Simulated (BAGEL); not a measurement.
# C2H3ClFN (SMILES C/N=C(\F)Cl) at HF/STO-3G (density fitting with qzvpp-jkfit)

What is the vertical singlet–triplet gap of C2H3ClFN at HF/STO-3G (density fitting with qzvpp-jkfit)? 

The results are computed with BAGEL 1.2.2.

## Step 1: Starting point

The species is C2H3ClFN (8 atoms), meant as a singlet with charge 0. SMILES: `C/N=C(\F)Cl`. Geometry: relaxed at PBE0-D4/def2-TZVP.

Bond lengths: C1–N2 1.443 Å, N2–C3 1.234 Å, C3–F4 1.335 Å, C3–Cl5 1.711 Å, C1–H6 1.092 Å, C1–H7 1.093 Å, C1–H8 1.092 Å. Angles: C1–N2–C3 121.1°, N2–C3–F4 126.1°, N2–C3–Cl5 123.8°, F4–C3–Cl5 110.2°, N2–C1–H6 108.4°, N2–C1–H7 114.4°, N2–C1–H8 108.4°, H6–C1–H7 109.2°, H6–C1–H8 107.0°, H7–C1–H8 109.2°.

## Step 2: A single-point energy at HF/STO-3G (density fitting with qzvpp-jkfit)

input.json reads:

```json
{ "bagel": [

{
  "title": "molecule",
  "basis": "sto-3g",
  "df_basis": "qzvpp-jkfit",
  "angstrom": "true",
  "geometry": [
    { "atom": "C", "xyz": [      -1.051700,       0.314700,       0.018100 ] },
    { "atom": "N", "xyz": [       0.334900,       0.581400,      -0.279000 ] },
    { "atom": "C", "xyz": [       1.206400,      -0.268200,      -0.073800 ] },
    { "atom": "F", "xyz": [       1.010700,      -1.491400,       0.425000 ] },
    { "atom": "Cl", "xyz": [       2.867500,      -0.023900,      -0.400900 ] },
    { "atom": "H", "xyz": [      -1.403400,       1.068500,       0.725600 ] },
    { "atom": "H", "xyz": [      -1.241300,      -0.680200,       0.428300 ] },
    { "atom": "H", "xyz": [      -1.630900,       0.442100,      -0.898900 ] }
  ]
},

{
  "title": "hf"
},

{
  "title": "print",
  "file": "orbitals.molden",
  "orbitals": "true"
}

]}
```

The run is started by

```
$ BAGEL_NUM_THREADS=1 BAGEL input.json > input.out
```

The program printed:

```text
* using 1 threads per process

  ===============================================================
  ===============================================================

  *** Geometry ***

  { "atom" : "C", "xyz" : [     -1.987425,      0.594697,      0.034204 ] },
  { "atom" : "N", "xyz" : [      0.632869,      1.098687,     -0.527234 ] },
  { "atom" : "C", "xyz" : [      2.279766,     -0.506825,     -0.139462 ] },
  { "atom" : "F", "xyz" : [      1.909946,     -2.818338,      0.803134 ] },
  { "atom" : "Cl", "xyz" : [      5.418790,     -0.045164,     -0.757591 ] },
  { "atom" : "H", "xyz" : [     -2.652042,      2.019172,      1.371185 ] },
  { "atom" : "H", "xyz" : [     -2.345717,     -1.285392,      0.809370 ] },
  { "atom" : "H", "xyz" : [     -3.081954,      0.835448,     -1.698675 ] },

  Number of auxiliary basis functions:      486

  Since a DF basis is specified, we compute 2- and 3-index integrals:
    o Being stored without compression. Storage requirement is 0.004 GB

  Number of basis functions:       32
  Number of electrons      :       48

    * METHOD: MOLECULE                             0.17

  *** RHF ***

  === Nuclear Repulsion ===
   218.5270225841

      * DIIS with orbital gradients will be used.

  === RHF iteration (sto-3g) ===
      0       -682.70185742          0.02339210           0.02
      1       -682.83484573          0.01171958           0.03
      2       -682.86930217          0.00179112           0.03
      3       -682.87111587          0.00072256           0.03
      4       -682.87155786          0.00018799           0.03
      5       -682.87159192          0.00004187           0.03
      6       -682.87159331          0.00000953           0.03
      7       -682.87159336          0.00000313           0.03
      8       -682.87159336          0.00000055           0.03
      9       -682.87159336          0.00000025           0.03
     10       -682.87159336          0.00000009           0.03
     11       -682.87159336          0.00000002           0.03
     12       -682.87159336          0.00000001           0.03
    * SCF iteration converged.

    * Permanent dipole moment:
           (    0.886710,     0.301302,    -0.240400) a.u.

    * METHOD: HF                                   0.44

    * METHOD: PRINT                                0.00

  ===============================================================
```

Wall time 0.79 s (1 thread of Arm Neoverse V2, shared host); peak memory 0.084 GiB.

## Step 3: The triplet, same level

hf.json reads:

```json
{ "bagel" : [

{
  "title" : "molecule",
  "basis" : "sto-3g",
  "df_basis" : "qzvpp-jkfit",
  "angstrom" : true,
  "geometry" : [
    { "atom" : "C", "xyz" : [   -1.051700,    0.314700,    0.018100 ] },
    { "atom" : "N", "xyz" : [    0.334900,    0.581400,   -0.279000 ] },
    { "atom" : "C", "xyz" : [    1.206400,   -0.268200,   -0.073800 ] },
    { "atom" : "F", "xyz" : [    1.010700,   -1.491400,    0.425000 ] },
    { "atom" : "Cl", "xyz" : [    2.867500,   -0.023900,   -0.400900 ] },
    { "atom" : "H", "xyz" : [   -1.403400,    1.068500,    0.725600 ] },
    { "atom" : "H", "xyz" : [   -1.241300,   -0.680200,    0.428300 ] },
    { "atom" : "H", "xyz" : [   -1.630900,    0.442100,   -0.898900 ] }
  ]
},
{ "title" : "uhf", "nopen" : 2 },
{ "title" : "print", "file" : "orbitals.molden", "orbitals" : true }

]}
```

The run is started by

```
$ BAGEL_NUM_THREADS=1 BAGEL hf.json > hf.out
```

The program printed:

```text
* using 1 threads per process

  ===============================================================
  ===============================================================

  *** Geometry ***

  { "atom" : "C", "xyz" : [     -1.987425,      0.594697,      0.034204 ] },
  { "atom" : "N", "xyz" : [      0.632869,      1.098687,     -0.527234 ] },
  { "atom" : "C", "xyz" : [      2.279766,     -0.506825,     -0.139462 ] },
  { "atom" : "F", "xyz" : [      1.909946,     -2.818338,      0.803134 ] },
  { "atom" : "Cl", "xyz" : [      5.418790,     -0.045164,     -0.757591 ] },
  { "atom" : "H", "xyz" : [     -2.652042,      2.019172,      1.371185 ] },
  { "atom" : "H", "xyz" : [     -2.345717,     -1.285392,      0.809370 ] },
  { "atom" : "H", "xyz" : [     -3.081954,      0.835448,     -1.698675 ] },

  Number of auxiliary basis functions:      486

  Since a DF basis is specified, we compute 2- and 3-index integrals:
    o Being stored without compression. Storage requirement is 0.004 GB

  Number of basis functions:       32
  Number of electrons      :       48

    * METHOD: MOLECULE                             0.18

  *** Open-shell HF ***

  === Nuclear Repulsion ===
   218.5270225841

      * DIIS with orbital gradients will be used.

  === UHF iteration (sto-3g) ===
      0       -682.59400328          0.03086129           0.04
      1       -682.69614470          0.00889906           0.04
      2       -682.70702180          0.00323683           0.04
      3       -682.70896374          0.00139395           0.05
      4       -682.70969137          0.00042050           0.06
      5       -682.70979219          0.00017586           0.06
      6       -682.70981798          0.00005439           0.06
      7       -682.70982061          0.00001666           0.06
      8       -682.70982092          0.00000476           0.05
      9       -682.70982097          0.00000111           0.05
     10       -682.70982098          0.00000032           0.05
     11       -682.70982098          0.00000016           0.05
     12       -682.70982098          0.00000012           0.05
     13       -682.70982098          0.00000011           0.05
     14       -682.70982098          0.00000011           0.05
     15       -682.70982098          0.00000011           0.06
     16       -682.70982098          0.00000010           0.06
     17       -682.70982098          0.00000009           0.05
     18       -682.70982098          0.00000004           0.05
     19       -682.70982098          0.00000001           0.05
     20       -682.70982098          0.00000000           0.05
    * SCF iteration converged.

    * S^2 (UHF) is 2.0197

    * Permanent dipole moment:
           (    1.068729,     0.205428,    -0.228744) a.u.

    * METHOD: UHF                                  1.19

    * METHOD: PRINT                                0.00

  ===============================================================
```

It took 1.5 s on 1 thread of Arm Neoverse V2, shared host; peak memory 0.084 GiB.

## Step 4: Results

At HF/STO-3G (density fitting with qzvpp-jkfit):

| quantity | value |
| --- | --- |
| singlet: total energy | -682.87159 Eh |
| singlet: dipole moment | 2.46 D |
| singlet: HOMO energy | -9.67 eV |
| singlet: LUMO energy | 7.50 eV |
| singlet: HOMO–LUMO gap | 17.17 eV |
| triplet: total energy | -682.70982 Eh |
| triplet: dipole moment | 2.83 D |
| triplet: ⟨S²⟩ | 2.020 |
| vertical energy of the triplet above the singlet | 4.402 eV |

In words: At this shape the triplet lies 4.40 eV (102 kcal/mol) above the singlet. In a minimal basis such a difference can be off by several eV, whatever the method.
